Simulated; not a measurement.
The input, for the program:

```yaml
crystal:
  periodic: [false, false, false]
  atoms:
    - {symbol: Al, position_ang: [0.000000, -0.097406, 1.320837]}
    - {symbol: Na, position_ang: [0.000000, 0.060650, -1.650695]}
    - {symbol: H, position_ang: [0.000000, 1.224099, 2.292676]}
basis:
  gaussian: {orbitals: cc-pVDZ}
magnetization: {spin_polarized: false, initial_magnetization: 1}
hamiltonian: {xc: {name: B3LYP}}
correlation: {method: bccd, electrons: outside_noble_gas, diis_vectors: 1}
scf: {lower_state_search: light}
output: {forces: true}
```

```sh
$ dft run in.yaml --threads 1 --pin off --events-out ev --progress --plain --max-ram 2393MiB
```

Output:

```
391 factors; integrals over basis functions are off by at most 1.1e-3 eV
mean field evaluation 1: about -11027.9597 eV, gradient 1.1e1 eV
mean field evaluation 2: about -11027.9756 eV, gradient 1.1e1 eV
mean field evaluation 4: about -11028.6962 eV, gradient 3.4e0 eV
mean field evaluation 8: about -11028.8846 eV, gradient 2.2e-1 eV
mean field evaluation 16: about -11028.8853 eV, gradient 2.2e-4 eV
mean field evaluation 32: about -11028.2226 eV, gradient 5.1e-1 eV
mean field evaluation 64: about -11027.6381 eV, gradient 6.3e-1 eV
mean field -11028.88526471 eV, -405.3040578312 hartree, gradient 1.9e-6 eV, S^2 0.750000; 6 other end points of the search recorded, 0 dependent functions left out
mean field evaluation 96: about -11001.9123 eV, gradient 2.0e-1 eV
mean field evaluation 128: about -11001.3207 eV, gradient 4.0e-1 eV
10 core orbitals not correlated: weight in the atoms' cores, before any rotation towards them, 1.000 or more for the frozen orbitals, at most 0.000 for the correlated occupied ones
reference -11001.58592219 eV, -404.3008254977 hartree; 3, 2 occupied and 28, 29 virtual orbitals, 391 factors
second order -1.69753950 eV of doubles, -0.12543696 eV of singles
cycle   1  -2.21540125 eV  change   -3.9e-1 eV  update   6.8e-2
...
cycle  31  -2.38894733 eV  change    2.2e-7 eV  update   3.1e-6
cycle  32  -2.38894712 eV  change    2.2e-7 eV  update   2.4e-6
cycle  33  -2.38894701 eV  change    1.0e-7 eV  update   1.9e-6
cycle  34  -2.38894693 eV  change    8.8e-8 eV  update   1.4e-6
cycle  35  -2.38894684 eV  change    8.3e-8 eV  update   1.1e-6
cycle  36  -2.38894682 eV  change    2.3e-8 eV  update   9.1e-7
cycle  37  -2.38894679 eV  change    3.6e-8 eV  update   7.0e-7
cycle  38  -2.38894672 eV  change    6.2e-8 eV  update   5.5e-7
cycle  39  -2.38894673 eV  change   -4.1e-9 eV  update   4.1e-7
cycle  40  -2.38894667 eV  change    5.8e-8 eV  update   3.5e-7
the calculation of the forces begins
Total energy: -11003.97486886 eV, -404.3886176685 hartree
Atom 0 at     0.000000    -0.097406     1.320837 Å, force     0.000000    -0.016759     0.115217 eV/Å
Atom 1 at     0.000000     0.060650    -1.650695 Å, force    -0.000000     0.006949    -0.121316 eV/Å
Atom 2 at     0.000000     1.224099     2.292676 Å, force     0.000000     0.009810     0.006099 eV/Å
Dipole moment:    -0.000000    -0.176313    -1.061012 e Å
```

Forces (eV/Å):
```
Al   0.000 -0.017  0.115
Na   0.000  0.007 -0.121
H    0.000  0.010  0.006
```

Ran on 1 thread of Arm Neoverse V1, shared host: 12 s wall, 0.13 GiB peak host memory.
